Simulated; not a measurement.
# H6P2Si: rigid scan of one bond length in Python

How does the energy of H6P2Si change as one bond is stretched? The task is a rigid scan of one bond length, for H6P2Si. SMILES: P[SiH2]P.

Program: the Python package of the program. Level of theory: MP2/def2-SVP. These are calculated values, not measurements.

## 1. The structure

Bond lengths: P1–Si2 2.207 Å, Si2–P3 2.207 Å, P1–H4 1.453 Å, P1–H5 1.453 Å, Si2–H6 1.470 Å, Si2–H7 1.470 Å, P3–H8 1.453 Å, P3–H9 1.453 Å. Angles: P1–Si2–P3 109.4°, P1–Si2–H6 109.4°, P1–Si2–H7 109.6°, P3–Si2–H6 109.4°, P3–Si2–H7 109.6°, H6–Si2–H7 109.6°, Si2–P1–H4 93.7°, Si2–P1–H5 93.6°, H4–P1–H5 94.5°, Si2–P3–H8 93.7°, Si2–P3–H9 93.6°, H8–P3–H9 94.5°.

The script holds or builds the structure itself.

## 2. The script

The input, scan_h6p2si.py:

```python
"""Stretching a bond of H6P2Si, the rest held rigid."""

import dft
import numpy as np


def main() -> None:
    h6p2si = (
        dft.Crystal.molecule()
        .atom("P", [-1.8116, 0.4626, -0.6894])
        .atom("Si", [0.0073, -0.6333, -0.0877])
        .atom("P", [1.7897, 0.5074, -0.7145])
        .atom("H", [-2.6871, -0.3459, 0.1412])
        .atom("H", [-1.6301, 1.4993, 0.3119])
        .atom("H", [0.0194, -0.7943, 1.3738])
        .atom("H", [0.0193, -1.9565, -0.7286])
        .atom("H", [2.6965, -0.2789, 0.1038])
        .atom("H", [1.5964, 1.5394, 0.2895])
    )

    symbols = [site.symbol for site in h6p2si.cartesian_sites]
    start = np.array([site.position_ang for site in h6p2si.cartesian_sites])
    axis = (start[8] - start[2]) / np.linalg.norm(start[8] - start[2])
    moving = [8]
    lengths, energies = [1.278, 1.337, 1.395, 1.453, 1.511, 1.569, 1.627, 1.714], []
    for length in lengths:
        xyz = start.copy()
        xyz[moving] += (length - np.linalg.norm(start[8] - start[2])) * axis
        point = dft.Crystal.molecule()
        for symbol, xyz in zip(symbols, xyz):
            point = point.atom(symbol, xyz.tolist())
        base = point.calculation().basis(gaussian="def2-SVP").correlation("MP2")
        report = base.run().report
        energies.append(report["free_energy_ev"])
        print(f"r = {length:6.3f} A  E = {energies[-1]:.5f} eV  <S^2> = {abs(report['mean_field']['state']['spin_squared']):.3f}")

    # quartic fit about the minimum
    fit = np.polynomial.Polynomial.fit(lengths, np.array(energies) - min(energies), 4).convert()
    roots = [r.real for r in fit.deriv().roots() if abs(r.imag) < 1e-9 and fit.deriv(2)(r.real) > 0]
    r_e = min(roots, key=lambda r: abs(r - lengths[int(np.argmin(energies))]))
    print(f"minimum of the fit at {r_e:.4f} A, force constant {fit.deriv(2)(r_e):.2f} eV/A^2")


if __name__ == "__main__":
    main()
```

## 3. The input behind the calls

The engine receives this input (first run):

```yaml
crystal:
  periodic: [false, false, false]
  atoms:
    - { symbol: P, position_ang: [-1.8116, 0.4626, -0.6894] }
    - { symbol: Si, position_ang: [0.0073, -0.6333, -0.0877] }
    - { symbol: P, position_ang: [1.7897, 0.5074, -0.7145] }
    - { symbol: H, position_ang: [-2.6871, -0.3459, 0.1412] }
    - { symbol: H, position_ang: [-1.6301, 1.4993, 0.3119] }
    - { symbol: H, position_ang: [0.0194, -0.7943, 1.3738] }
    - { symbol: H, position_ang: [0.0193, -1.9565, -0.7286] }
    - { symbol: H, position_ang: [2.6965, -0.2789, 0.1038] }
    - { symbol: H, position_ang: [1.619648755113951, 1.415278348279372, 0.16874598999272236] }
basis:
  gaussian:
    orbitals: def2-SVP
correlation:
  method: mp2
```

## 4. Launch

The run is started by

```sh
$ python scan_h6p2si.py
```

Output:

```text
r =  1.278 A  E = -26501.95578 eV  <S^2> = 0.000
r =  1.337 A  E = -26502.14732 eV  <S^2> = 0.000
r =  1.395 A  E = -26502.22422 eV  <S^2> = 0.000
r =  1.453 A  E = -26502.21699 eV  <S^2> = 0.000
r =  1.511 A  E = -26502.14613 eV  <S^2> = 0.000
r =  1.569 A  E = -26502.02765 eV  <S^2> = 0.000
r =  1.627 A  E = -26501.87408 eV  <S^2> = 0.000
r =  1.714 A  E = -26501.59884 eV  <S^2> = 0.000
minimum of the fit at 1.4177 A, force constant 22.54 eV/A^2
```

Run time: 7.8 s. Hardware: 1 thread of Intel Xeon Platinum 8375C at 2.90GHz (Ice Lake), shared host; peak memory 0.22 GiB.

## 5. Inputs of later runs

The engine's inputs for some of the other runs:

Run 2, against run 1:

```diff
@@ -12 +12 @@
-    - { symbol: H, position_ang: [1.619648755113951, 1.415278348279372, 0.16874598999272236] }
+    - { symbol: H, position_ang: [1.611798189035487, 1.4571913549683257, 0.2095218220815882] }
```

Run 3, against run 1:

```diff
@@ -12 +12 @@
-    - { symbol: H, position_ang: [1.619648755113951, 1.415278348279372, 0.16874598999272236] }
+    - { symbol: H, position_ang: [1.604080683399031, 1.4983939717133992, 0.2496065383723378] }
```

Run 6, against run 1:

```diff
@@ -12 +12 @@
-    - { symbol: H, position_ang: [1.619648755113951, 1.415278348279372, 0.16874598999272236] }
+    - { symbol: H, position_ang: [1.5809281664896628, 1.6220018219486187, 0.3698606872445863] }
```

Lines on the test bed's own set-up are left out of the output.

## 6. Run by run

One row for each of the 8 runs:

| run | distance (Å) | energy from run 3 (eV) | iterations in all | CPU time (s) |
| --- | --- | --- | --- | --- |
| 1 | 1.28 | 0.2684 | 10 | 0.96 |
| 2 | 1.34 | 0.0769 | 10 | 0.96 |
| 3 | 1.40 | 0.0000 | 10 | 0.85 |
| 4 | 1.45 | 0.0072 | 10 | 0.86 |
| 5 | 1.51 | 0.0781 | 10 | 0.88 |
| 6 | 1.57 | 0.1966 | 10 | 0.84 |
| 7 | 1.63 | 0.3501 | 10 | 0.87 |
| 8 | 1.71 | 0.6254 | 10 | 0.84 |

## 7. What came out

| quantity | value |
| --- | --- |
| bond length at the fit's minimum | 1.4177 Å |
| runs compared | 8 |
| range of energy | 0.625 eV |
| lowest point, distance (Å) | 1.40 |

The lowest point, at 1.40, lies inside the range. The ends stand 0.268 and 0.625 eV above it. The distance scanned is the script's pair 2, 8. Notes:
- The rest of the molecule is held rigid at a force-field or estimated start geometry, and the basis set is modest; single-reference methods fail as a bond breaks.
- The orbitals are restricted, so S² is zero by construction.
